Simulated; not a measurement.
Input (wB97X-V/def2-TZVP):

Input:
```yaml
crystal:
  periodic: [false, false, false]
  atoms:
    - {symbol: O, position_ang: [0.01545466, 0.72381182, -0.07020381]}
    - {symbol: O, position_ang: [-0.01124373, -0.72607760, -0.04190313]}
    - {symbol: H, position_ang: [0.80569804, 0.89668240, 0.46138431]}
    - {symbol: H, position_ang: [-0.83938551, -0.87855617, 0.43547118]}
basis:
  gaussian:
    orbitals: def2-TZVP
hamiltonian:
  xc: {name: wB97X-V}
relax: {f_tol: 0.003, max_steps: 100}
```

End of the output:

```
these checks for a lower state are left out or cut short: starts, cluster_reference, orbital_swaps, neighbouring_geometries, increment
integrals: 0.02 GiB planned
390 factors; their error is unknown
integrals: 0.05 GiB planned
108 factors; integrals over basis functions are off by at most 1.7e-6 eV
mean field: 0.19 GiB planned
mean field -4124.18868271 eV, -151.5611386140 hartree, gradient 8.2e-6 eV, S^2 0.000000; 0 other end points of the search recorded, 0 dependent functions left out
the calculation of the forces begins
reference -4124.18868174 eV, -151.5611385786 hartree; 9, 9 occupied and 65, 65 virtual orbitals, 390 factors
relax step   5: F+E_penalty+E_count = -4124.18868271 eV  Δ(F+E_penalty+E_count) = -3.263e-5 eV  max|allowed force component| = 4.052e-3 eV/Å  Δτ_max = 0.0027 Å  (33 SCF iters, accepted)
these checks for a lower state are left out or cut short: starts, cluster_reference, orbital_swaps, neighbouring_geometries, increment
integrals: 0.02 GiB planned
390 factors; their error is unknown
integrals: 0.05 GiB planned
108 factors; integrals over basis functions are off by at most 1.7e-6 eV
mean field: 0.19 GiB planned
mean field -4124.18868571 eV, -151.5611387244 hartree, gradient 7.9e-6 eV, S^2 0.000000; 0 other end points of the search recorded, 0 dependent functions left out
the calculation of the forces begins
reference -4124.18868475 eV, -151.5611386890 hartree; 9, 9 occupied and 65, 65 virtual orbitals, 390 factors
relax step   6: F+E_penalty+E_count = -4124.18868571 eV  Δ(F+E_penalty+E_count) = -3.005e-6 eV  max|allowed force component| = 6.240e-3 eV/Å  Δτ_max = 0.0009 Å  (34 SCF iters, accepted)
these checks for a lower state are left out or cut short: starts, cluster_reference, orbital_swaps, neighbouring_geometries, increment
integrals: 0.02 GiB planned
390 factors; their error is unknown
integrals: 0.05 GiB planned
108 factors; integrals over basis functions are off by at most 1.7e-6 eV
mean field: 0.19 GiB planned
mean field evaluation 64: about -4124.1887 eV, gradient 8.3e-6 eV
mean field -4124.18868675 eV, -151.5611387626 hartree, gradient 8.3e-6 eV, S^2 0.000000; 0 other end points of the search recorded, 0 dependent functions left out
the calculation of the forces begins
reference -4124.18868579 eV, -151.5611387272 hartree; 9, 9 occupied and 65, 65 virtual orbitals, 390 factors
relax step   7: F+E_penalty+E_count = -4124.18868675 eV  Δ(F+E_penalty+E_count) = -1.039e-6 eV  max|allowed force component| = 6.900e-4 eV/Å  Δτ_max = 0.0003 Å  (34 SCF iters, accepted)
integrals: 0.02 GiB planned
390 factors; their error is unknown
integrals: 0.05 GiB planned
108 factors; integrals over basis functions are off by at most 1.7e-6 eV
mean field: 0.19 GiB planned
mean field -4124.18868675 eV, -151.5611387626 hartree, gradient 8.2e-6 eV, S^2 0.000000; 1 other end points of the search recorded, 0 dependent functions left out
the calculation of the forces begins
reference -4124.18868579 eV, -151.5611387272 hartree; 9, 9 occupied and 65, 65 virtual orbitals, 390 factors
Total energy: -4124.18868579 eV, -151.5611387272 hartree
Atom 0 at     0.018766     0.713002    -0.075797 Å, force    -0.000669    -0.000294    -0.000295 eV/Å
Atom 1 at    -0.014110    -0.715508    -0.048161 Å, force     0.000690     0.000283    -0.000256 eV/Å
Atom 2 at     0.797961     0.891568     0.467133 Å, force     0.000478    -0.000056     0.000295 eV/Å
Atom 3 at    -0.832093    -0.873202     0.441573 Å, force    -0.000498     0.000067     0.000256 eV/Å
Dipole moment:    -0.014521     0.007813     0.386597 e Å
```
